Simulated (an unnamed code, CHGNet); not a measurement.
**Formation enthalpy of zinc-blende CdSe at several levels of theory**

No measured value is used here.

| level (code) | value (eV/atom) |
|---|---|
| CHGNet-r²SCAN (CHGNet) | -0.737 |
| LDA (unnamed code) | -0.546 |
| PBE (unnamed code) | -0.633 |
| PBEsol (unnamed code) | -0.571 |
| PBE-D3(BJ) (unnamed code) | -0.558 |
| PBE-D4 (unnamed code) | -0.563 |
| r²SCAN+rVV10 (unnamed code) | -0.726 |
| HSE06 (unnamed code) | -0.758 |
| PBE0 (unnamed code) | -0.766 |

HSE06: hybrids on metals are sensitive to the k mesh and can open a false gap. Each level is taken at its own relaxed cell. The unnamed code's density-functional and Hartree–Fock values are scalar-relativistic unless marked +SOC, with PAW data made under PBE.

Machine-learned potentials (CHGNet-r²SCAN) are trained on DFT data, which may include these solids.

The unnamed code is a program for electronic structure.
